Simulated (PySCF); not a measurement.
Species: N,N-dimethylaniline, C8H11N.
Geometry (GFN2-xTB, Å), atoms numbered from 1 in this order:
```xyz
20
C8H11N angstrom
C     -2.061    0.949   -0.717
N     -1.327   -0.018    0.064
C     -1.978   -1.283    0.311
C      0.052    0.046    0.093
C      0.741    1.174   -0.372
C      2.117    1.252   -0.295
C      2.861    0.214    0.239
C      2.195   -0.909    0.697
C      0.819   -0.998    0.627
H     -3.127    0.755   -0.618
H     -1.799    0.914   -1.782
H     -1.873    1.957   -0.344
H     -3.056   -1.151    0.239
H     -1.753   -1.632    1.320
H     -1.674   -2.057   -0.406
H      0.206    2.006   -0.800
H      2.614    2.139   -0.662
H      3.937    0.279    0.293
H      2.755   -1.734    1.115
H      0.347   -1.895    0.994
```

NICS = −σ at a ghost point: NICS(0) at the centroid of the ring atoms, NICS(1) 1 Å to either side along the normal of their mean plane, zz for the tensor component along that normal. Level: GIAO PBE0/pcSseg-1 (PySCF, non-relativistic, gas phase) on the GFN2-xTB geometry, one conformer.

Ring bond lengths (Å), with Mayer bond orders in brackets: C4–C5 1.402 (1.34), C5–C6 1.381 (1.49), C6–C7 1.384 (1.42), C7–C8 1.384 (1.42), C8–C9 1.381 (1.49), C9–C4 1.402 (1.34).

Task: What do the NICS probes read (ppm)?

Result: 
```
             ring                                              type  NICS(0)  NICS(1), two faces  NICS(1)zz, two faces  rms pucker (Å)  centre to ring atoms, mean (Å)
C4–C5–C6–C7–C8–C9  6-membered carbocycle; formal bonds all aromatic     -8.7       -10.9 / -10.6         -26.7 / -26.2            0.00                            1.39
```

Task: What do they say, and how far can they be read as aromaticity?

Result: 
- C4–C5–C6–C7–C8–C9: mean NICS(1)zz -26.5 ppm, shielded. The ring is flat and has no four-coordinate atom; by the NICS criterion it is aromatic.

Task: And the bond-length index? Use HOMA with the parameters of Krygowski (1993).

Result: 
- C4–C5–C6–C7–C8–C9: HOMA 0.98 = 1 − EN − GEO, with mean bond length 1.389 Å, EN = α(Ropt − mean)² = 0.000 and GEO = α × variance = 0.022. The geometric and the magnetic index point the same way.

Task: What are the shieldings of the ring atoms and their hydrogens in the same run (means over atoms taken as equivalent)?

Result: 
```json
{"atoms": "C4", "environment": "aromatic carbon bearing nitrogen", "σ isotropic (ppm)": "33.9"}
{"atoms": "C5 (×2)", "environment": "aromatic CH carbon", "σ isotropic (ppm)": "72.1"}
{"atoms": "C6 (×2)", "environment": "aromatic CH carbon", "σ isotropic (ppm)": "52.1"}
{"atoms": "C7", "environment": "aromatic CH carbon", "σ isotropic (ppm)": "65.9"}
{"atoms": "H16 (×2)", "environment": "aromatic hydrogen", "σ isotropic (ppm)": "25.03"}
{"atoms": "H17 (×2)", "environment": "aromatic hydrogen", "σ isotropic (ppm)": "24.19"}
{"atoms": "H18", "environment": "aromatic hydrogen", "σ isotropic (ppm)": "24.75"}
```

Time and hardware: the PBE0/pcSseg-1 NMR shielding run behind this (20 atoms in its input) took 37 s of wall time on one thread (processor not recorded).
